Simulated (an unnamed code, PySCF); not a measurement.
Gas-phase reaction (SMILES): CCF → [CH2]C + F atom; the C-F bond at the site shown breaks (other sites are not compared here).

Each molecule is optimised on its own at B3LYP-D3(BJ)/def2-TZVP (unnamed code). Valence correlation only, unless marked. UHF or UKS for open shells. Spin-orbit coupling is left out. No relativistic terms. CBS marks a two-point X^-3 extrapolation of the correlation energy; Hartree-Fock from the larger set. The bracket is a focal-point correction in the basis named. Thermal terms are rigid-rotor harmonic-oscillator values from B3LYP-D3(BJ) frequencies (PySCF) at 298.15 K and 1 atm. 1 Eh = 627.5095 kcal/mol. Atoms have translation alone.

```tsv
species	E, RI-MP2/CBS(aug-cc-pVTZ,aug-cc-pVQZ)+[CCSD(T)-MP2]/aug-cc-pVTZ (unnamed code) (Eh)	E, B3LYP-D3(BJ)/def2-TZVPD (unnamed code + dftd3) (Eh)	H - E (Eh)
CCF	-178.89926	-179.15001	0.07254
[CH2]C	-79.04414	-79.19750	0.06403
F atom	-99.66721	-99.77110	0.00236
```

Work out ΔE and ΔH at 298.15 K at the first level, then ΔH at the second.


1. ΔE = [(-79.04414) + (-99.66721)] - [(-178.89926)] = 0.18791 Eh = 117.9 kcal/mol at RI-MP2/CBS(aug-cc-pVTZ,aug-cc-pVQZ)+[CCSD(T)-MP2]/aug-cc-pVTZ.
2. The terms H - E add up to -0.00615 Eh, so ΔH = (0.18791 + (-0.00615))×627.5095 = 114.1 kcal/mol.
3. At B3LYP-D3(BJ)/def2-TZVPD the same steps give ΔE = 113.8 and ΔH = 110.0 kcal/mol, a shift of -4.1 from the first level.
4. Tabulated enthalpies of formation (CCF -65.1 kcal/mol, ATcT 1.112; [CH2]C 28.9 kcal/mol, G2/97 table; F atom 19.0 kcal/mol, ATcT 1.112) give ΔH = 113.0, so the errors are +1.1 and -3.0 kcal/mol; the tables hold anharmonic motion, scalar relativity, spin-orbit effects, which both levels lack, and core correlation, which the frozen-core level lacks. G2/97 and CRC values are older and not checked against later work.
